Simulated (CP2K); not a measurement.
# AM1 run of CH3AlN− ([Al(CN)H3]-)

Aim: the vertical singlet–triplet gap of CH3AlN− ([Al(CN)H3]-) at AM1, from 2 runs. 

The calculation is run with CP2K 2026.2.

3 further runs of the same task are left out: 1 that didn't finish, 2 set aside as unsound or not needed.

### 1 Starting point

CH3AlN− has 6 atoms, charge -1, and is taken as a singlet. SMILES: `[H][Al-]([H])([H])[C]#N`. The shape comes from GFN2-xTB, which is rough for such elements, and wasn't checked as a minimum.

Bond lengths: Al1–C2 2.026 Å, C2–N3 1.159 Å, Al1–H4 1.614 Å, Al1–H5 1.616 Å, Al1–H6 1.614 Å. Angles: Al1–C2–N3 178.7°, C2–Al1–H4 107.8°, C2–Al1–H5 108.1°, C2–Al1–H6 107.8°, H4–Al1–H5 111.0°, H4–Al1–H6 111.0°, H5–Al1–H6 111.0°.

### 2 Energy and forces at AM1

The input, qs.inp:

```
&GLOBAL
    PROJECT qs
    RUN_TYPE ENERGY_FORCE
    PRINT_LEVEL MEDIUM
&END

&FORCE_EVAL
    METHOD Quickstep
    &DFT
        CHARGE -1
        &QS
            METHOD AM1
            EPS_DEFAULT 1.0E-10
            &SE
                &COULOMB
                    CUTOFF [angstrom] 50
                    RC_RANGE [angstrom] 0
                &END
                &EXCHANGE
                    CUTOFF [angstrom] 50
                    RC_RANGE [angstrom] 0
                &END
            &END
        &END
        &POISSON
            PERIODIC NONE
            POISSON_SOLVER ANALYTIC
        &END
        &SCF
            SCF_GUESS ATOMIC
            EPS_SCF 1.0E-07
            MAX_SCF 80
            ADDED_MOS 2
            &DIAGONALIZATION
                ALGORITHM STANDARD
            &END
            &MIXING
                METHOD DIRECT_P_MIXING
                ALPHA 0.4
            &END
        &END
        &PRINT
            &MOMENTS
                PERIODIC F
                REFERENCE COM
                MAX_MOMENT 1
            &END
            &MO ON
                ENERGIES T
                OCCUPATION_NUMBERS T
                NDIGITS 6
                &EACH
                    QS_SCF 0
                &END
                ADD_LAST NUMERIC
            &END
            &HIRSHFELD OFF
            &END
        &END
    &END
    &SUBSYS
        &CELL
            ABC 14.3 14.7 15.7
            PERIODIC NONE
        &END
        &COORD
            Al    -0.006940     0.007910    -0.620420
            C      0.003570    -0.008410     1.405440
            N      0.029370    -0.033690     2.563760
            H      1.527250     0.022600    -1.121070
            H     -0.786890     1.336660    -1.107190
            H     -0.766370    -1.325080    -1.120530
        &END
        &TOPOLOGY
            &CENTER_COORDINATES
            &END
        &END
    &END
    &PRINT
        &FORCES ON
        &END
    &END
&END
```

Command:

```sh
OMP_NUM_THREADS=1 cp2k.psmp -i qs.inp > qs.out 2>&1
```

What it wrote:

```text
CP2K| version string:                                       CP2K version 2026.2
[...]
 GLOBAL| Method name                                                        CP2K
[...]
 GLOBAL| Run type                                                   ENERGY_FORCE
[...]
                             - Atoms:                                          6
[...]
                             - Spherical basis functions:                     15
[...]
 Number of electrons:                                                         16
[...]
     1 P_Mix/Diag. 0.40E+00    0.0     0.92520808       -11.9739333569 -1.20E+01
[...]
    17 DIIS/Diag.  0.13E-06    0.0     0.00000008       -15.7014393515 -5.52E-12
  *** SCF run converged in    17 steps ***
  Core-core repulsion energy [eV]:                            511.35816743191543
  Core Hamiltonian energy [eV]:                              -673.70595082717853
  Two-electron integral energy [eV]:                         -529.82021979691774
  Electronic energy [eV]:                                    -938.61606072563734
  Total energy [eV]:                                         -427.25789329372196
  Atomic reference energy [eV]:                               426.36934909025308
  Heat of formation [kcal/mol]:                               -20.49031772829532
[...]
 SE_DIPOLE| Moment [Debye]          0.00466734       0.00005838      -0.94674790
 SE_DIPOLE| Derivative [a.u.]       0.00000000       0.00000000       0.00000000
 ENERGY| Total FORCE_EVAL ( QS ) energy [hartree]            -15.701439351485968
 FORCES| Atomic forces [hartree/bohr]
 FORCES|   Atom     x               y               z               |f|
 FORCES|      1 -2.74225735E-04  3.41735610E-04  1.39843549E-02   1.39912174E-02
 FORCES|      2  9.36244097E-05  2.59477770E-04 -7.10645496E-02   7.10650850E-02
 FORCES|      3 -8.16876047E-05 -1.39744851E-05  1.77450101E-02   1.77452037E-02
 FORCES|      4 -3.69897073E-02 -3.64878929E-04  1.32160145E-02   3.92814794E-02
 FORCES|      5  1.89623566E-02 -3.23354377E-02  1.29781896E-02   3.96684372E-02
 FORCES|      6  1.82896396E-02  3.21130777E-02  1.31409805E-02   3.92230296E-02
 FORCES| Sum    -1.04083409E-16  6.93889390E-18  3.33066907E-16
 FORCES| Total atomic force                                       3.49020156E-16
[...]
```

It took 0.4 s on 1 thread of Arm Neoverse N1, shared host; peak memory 0.14 GiB.

### 3 The triplet at the same level

The input, molecule.inp:

```
&GLOBAL
   PROJECT molecule
   RUN_TYPE ENERGY_FORCE
   PRINT_LEVEL MEDIUM
&END GLOBAL

&FORCE_EVAL
   METHOD QUICKSTEP
   &DFT
      CHARGE -1
      MULTIPLICITY 3
      UNRESTRICTED_KOHN_SHAM T
      &QS
         METHOD AM1
         EPS_DEFAULT 1.0E-10
         &SE
            &COULOMB
               CUTOFF [angstrom] 50
               RC_RANGE [angstrom] 0
            &END COULOMB
            &EXCHANGE
               CUTOFF [angstrom] 50
               RC_RANGE [angstrom] 0
            &END EXCHANGE
         &END SE
      &END QS
      &POISSON
         PERIODIC NONE
         POISSON_SOLVER ANALYTIC
      &END POISSON
      &SCF
         SCF_GUESS ATOMIC
         EPS_SCF 1.0E-07
         MAX_SCF 150
         ADDED_MOS 4
         &DIAGONALIZATION
            ALGORITHM STANDARD
         &END DIAGONALIZATION
         &MIXING
            METHOD DIRECT_P_MIXING
            ALPHA 0.4
         &END MIXING
      &END SCF
      &PRINT
         &MOMENTS
            PERIODIC F
            REFERENCE COM
            MAX_MOMENT 1
         &END MOMENTS
         &MO ON
            ENERGIES T
            OCCUPATION_NUMBERS T
            NDIGITS 6
            &EACH
               QS_SCF 0
            &END EACH
            ADD_LAST NUMERIC
         &END MO
         &HIRSHFELD OFF
         &END HIRSHFELD
      &END PRINT
   &END DFT
   &SUBSYS
      &CELL
         ABC 14.3 14.7 15.7
         PERIODIC NONE
      &END CELL
      &COORD
         Al    -0.006940     0.007910    -0.620420
         C      0.003570    -0.008410     1.405440
         N      0.029370    -0.033690     2.563760
         H      1.527250     0.022600    -1.121070
         H     -0.786890     1.336660    -1.107190
         H     -0.766370    -1.325080    -1.120530
      &END COORD
      &TOPOLOGY
         &CENTER_COORDINATES
         &END CENTER_COORDINATES
      &END TOPOLOGY
   &END SUBSYS
   &PRINT
      &FORCES ON
      &END FORCES
   &END PRINT
&END FORCE_EVAL
```

Command:

```sh
OMP_NUM_THREADS=1 cp2k.psmp -i molecule.inp -o molecule.out
```

What it wrote:

```text
CP2K| version string:                                       CP2K version 2026.2
[...]
 GLOBAL| Method name                                                        CP2K
[...]
 GLOBAL| Run type                                                   ENERGY_FORCE
[...]
                             - Atoms:                                          6
[...]
                             - Spherical basis functions:                     15
[...]
 Number of electrons:                                                          9
[...]
     1 P_Mix/Diag. 0.40E+00    0.0     0.56050940       -11.9739333569 -1.20E+01
[...]
    35 DIIS/Diag.  0.14E-06    0.0     0.00000009       -15.5415797012 -1.56E-13
  *** SCF run converged in    35 steps ***
  Core-core repulsion energy [eV]:                            511.35816743191543
  Core Hamiltonian energy [eV]:                              -669.66172240205265
  Two-electron integral energy [eV]:                         -529.20867203534897
  Electronic energy [eV]:                                    -934.26605841972719
  Total energy [eV]:                                         -422.90789098781164
  Atomic reference energy [eV]:                               426.36934909025308
  Heat of formation [kcal/mol]:                                79.82312646383613
[...]
 SE_DIPOLE| Moment [Debye]          0.57522036       0.00537308      -1.13898274
 SE_DIPOLE| Derivative [a.u.]       0.00000000       0.00000000       0.00000000
 ENERGY| Total FORCE_EVAL ( QS ) energy [hartree]            -15.541579701244022
 FORCES| Atomic forces [hartree/bohr]
 FORCES|   Atom     x               y               z               |f|
 FORCES|      1 -8.61501737E-02 -5.34432898E-04  4.69240972E-02   9.81020334E-02
 FORCES|      2 -6.13353227E-04  3.62614444E-04 -7.49129964E-02   7.49163849E-02
 FORCES|      3  6.21298204E-04 -1.09631227E-04  2.15165857E-02   2.15258331E-02
 FORCES|      4  4.18244191E-02  4.24643474E-04 -1.60951262E-02   4.48164640E-02
 FORCES|      5  2.24884462E-02 -3.02974670E-02  1.12075131E-02   3.93608317E-02
 FORCES|      6  2.18293634E-02  3.01542732E-02  1.13599266E-02   3.89210641E-02
 FORCES| Sum     8.32667268E-17 -8.67361738E-17  2.49800181E-16
 FORCES| Total atomic force                                       2.77230305E-16
[...]
```

It took 0.48 s on 1 thread of Arm Neoverse N1, shared host; peak memory 0.14 GiB.

### 4 Summary of results

Level: AM1.

| quantity | value |
| --- | --- |
| singlet: total energy | -15.70144 Eh |
| singlet: HOMO energy | -5.64 eV |
| singlet: LUMO energy | 6.41 eV |
| singlet: HOMO–LUMO gap | 12.05 eV |
| singlet: heat of formation at this unrelaxed shape | -20.5 kcal/mol |
| singlet: largest force on an atom | 3.654 eV/Å |
| triplet: total energy | -15.54158 Eh |
| triplet: HOMO energy (highest over α and β) | -1.24 eV |
| triplet: LUMO energy (lowest over α and β) | 2.24 eV |
| triplet: heat of formation at this unrelaxed shape | 79.8 kcal/mol |
| triplet: largest force on an atom | 5.045 eV/Å |
| vertical energy of the triplet above the singlet | 4.350 eV |

What this shows: At this shape the triplet lies 4.35 eV (100 kcal/mol) above the singlet. The largest force (singlet) is 3.65 eV/Å: the shape isn't a stationary point for this species at this level.
